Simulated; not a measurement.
Two structures, one formula

Two relaxed structures of C3H5N, closed shell (PBE0-D4/def2-TZVP; forces vanish, vibrations not checked).

A:

C1  (-0.337, 1.291, -0.859)
C2  (0.141, -0.856, 1.118)
C3  (0.231, -0.835, -0.209)
N4  (-0.450, 0.048, -1.041)
H5  (0.331, 1.721, -0.103)
H6  (-0.918, 1.974, -1.477)
H7  (0.793, -1.596, -0.743)
H8  (0.647, -1.620, 1.693)
H9  (-0.481, -0.147, 1.653)
(Å)

B:

C1  (-0.320, 1.539, -1.029)
C2  (0.011, 0.392, -0.512)
C3  (0.389, -0.747, 0.007)
N4  (0.266, -1.135, 1.345)
H5  (0.346, 2.398, -0.989)
H6  (-1.277, 1.689, -1.524)
H7  (0.914, -1.460, -0.624)
H8  (0.046, -2.114, 1.456)
H9  (-0.376, -0.562, 1.872)
(Å)

Program: an electronic-structure code. Basis: def2-TZVPP. Cores are frozen in the correlated methods. B3LYP uses VWN-RPA correlation.

Task: Which structure is lower at CCSD(T), and by how much? (Judge from chemistry; the value comes from the calculation.)

Result: Computed: A, by 9.78 kcal/mol (electronic energy, against the other). By their contacts, A is C₃H₅N (C=CN=C) and B is C₃H₅N (C=C=CN).

All methods give the same order:

```csv
method,E(B) − E(A) (kcal/mol)
PBE-D4,6.24
r2SCAN-D4,6.66
PBE0-D4,6.48
B3LYP-D4,7.58
wB97M-V,7.69
HF,10.54
MP2,9.42
CCSD,9.52
CCSD(T),9.78
```

No T1 diagnostic of these runs exceeds 0.013. The restricted Hartree–Fock reference is unstable towards an unrestricted one at one or more of these structures.

For scale, one of the runs: CCSD(T)/def2-TZVPP, 194 basis functions, launched by `dft run in.yaml --threads 2 --pin off --events-out ev --progress --plain --max-ram 4352MiB`. The run took 63 s on 2 CPU threads of an Arm Neoverse V2 (shared host), with 2.3 GiB of host memory at its peak.
